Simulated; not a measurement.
A first try at a test of scalar relativity of H₂P, SMILES [PH2], using the DFT code, driven from Python.

Contents of `h2p.xyz`:
```text
3

P    -0.00190    0.54190    0.00000
H    -1.14850   -0.27510    0.00000
H     1.15040   -0.26680    0.00000
```

Script `x2c_h2p.py`:
```python
import dft as az
import numpy as np

system = az.Crystal.molecule_from_extxyz("h2p.xyz")

base = (
    system
    .functional("HF")
    .spin("collinear", total=1)
    .forces()
)
sets = {"none": "cc-pVTZ", "scalar": "cc-pVTZ-DK"}
found = {kind: base.basis(gaussian=basis).pseudopotentials(relativity=kind).run(threads=1, backend="cpu").report for kind, basis in sets.items()}
for kind, each in found.items():
    dipole = 4.803205 * np.linalg.norm(each["charge_distribution"]["dipole_moment_e_ang"])
    print(f"{kind:7s} E = {each['free_energy_ev']:.4f} eV  dipole {dipole:.3f} D  largest force component {np.abs(each['forces_ev_ang']).max():.4f} eV/A")
print(f"relativity lowers the total energy by {found['none']['free_energy_ev'] - found['scalar']['free_energy_ev']:.3f} eV")
```

```console
$ python x2c_h2p.py
Traceback (most recent call last):
  File "x2c_h2p.py", line 8, in <module>
    .functional("HF")
     ^^^^^^^^^^
AttributeError: 'Crystal' object has no attribute 'functional'
```

Find the fault and give the corrected script.

The fault: settings are called on the crystal, without .calculation(). Mended:

```diff
--- before
+++ after
@@ -6,3 +6,3 @@
 base = (
-    system
+    system.calculation()
     .functional("HF")
```

With that change:

```console
$ python x2c_h2p.py
none    E = -9303.0270 eV  dipole 0.916 D  largest force component 1.6302 eV/A
scalar  E = -9325.1952 eV  dipole 0.897 D  largest force component 1.6370 eV/A
relativity lowers the total energy by 22.168 eV
```

What to keep in mind:
- Total energies depend on the basis set; only differences at equal settings carry meaning.
- The geometry is a force-field or estimated start, not a minimum of this method. The basis set changes with the Hamiltonian (a set recontracted for scalar relativity), and most of the change in the total lies in the cores.
- Hardware and time: 1.1 s on 1 thread of Arm Neoverse V1 (shared host), peak memory 0.17 GiB.
